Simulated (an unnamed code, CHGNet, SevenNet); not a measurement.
**Lattice parameter a of HgI (I4/mmm, No. 139) at several levels of theory**

No measured value is used here.

```
level (code)         value (Å)
-------------------  ---------
CHGNet 0.3.0             5.348
SevenNet-0               5.293
SevenNet-l3i5            5.251
LDA (unnamed code)                 …
PBE-D3(BJ) (unnamed code)      4.865
```

**Question.** Complete the blanks.

**Answer.** 
- LDA (unnamed code), value (Å): 4.698

Density-functional levels without +SOC have no spin–orbit coupling. The unnamed code's density-functional and Hartree–Fock values are scalar-relativistic unless marked +SOC, with PAW data made under PBE.

Machine-learned potentials (CHGNet 0.3.0, SevenNet-0, SevenNet-l3i5) are trained on DFT data: a solid inside that data is no test of them.
